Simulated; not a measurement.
Ideal-gas functions of `FC1CC(=S)O1` at 600 K and 1 bar, from a frequency run at PBE0-D4/def2-TZVP.

Molar mass 106.12 g/mol, point group C1 (symmetry number 1), electronic degeneracy 1, moments of inertia 50.071, 303.122, 327.579 u Å². Harmonic wavenumbers (cm⁻¹, unscaled): 95, 303, 429, 448, 493, 631, 817, 979, 988, 1019, 1093, 1112, 1197, 1235, 1331, 1372, 1413, 1465, 3115, 3124, 3178.

Use S(trans) = R[1.5 ln M + 2.5 ln T − 1.1517]; rotational temperatures θ = 24.2544 K / I; S(rot) = R[ln(√π/σ · √(T³/θAθBθC)) + 1.5]; for each mode x = 1.438777 ν̃/T, S = R[x/(eˣ − 1) − ln(1 − e⁻ˣ)] and H = RT x/(eˣ − 1); 1 cm⁻¹ = 0.0119627 kJ/mol; R = 8.31446 J/(mol·K).

Problem. By hand: the entropy, in J/(mol·K).

Solution. Translation 181.6. Rotation: θ = 0.4844, 0.08, 0.074 K, giving 121.3. Vibration, mode by mode: 20.63, 11.15, 8.44, 8.11, 7.39, 5.62, 3.94, 2.90, 2.85, 2.69, 2.34, 2.25, 1.92, 1.79, 1.49, 1.37, 1.27, 1.15, 0.04, 0.04, 0.04, in all 87.4. Electronic 0.0. Sum 390.3 J/(mol·K).

Problem. By hand: H − E and G − E in kJ/mol, counted from the electronic energy.

Solution. Zero-point energy ½ × 25837 × 0.0119627 = 154.5; thermal vibration 29.6; translation, rotation and pV give 4 RT = 20.0. H − E = 204.1 kJ/mol, and G − E = 204.1 − 600 × 390.3/1000 = -30.1 kJ/mol.

Vibration gives 22 % of the entropy, 20.6 J/(mol·K) of it from the mode under 150 cm⁻¹: soft modes count most, and the harmonic formula is weakest for them. The sum counts one conformer and one mirror image; others add a mixing term.

Wall times of runs on this molecule (9 atoms): PBE0-D4/def2-TZVP relaxation, 24 s; PBE0-D4/def2-TZVP vibrational analysis, 2 min. They ran on 4 threads of AMD EPYC 7B13. The hosts were shared with other jobs. The program was a development build.
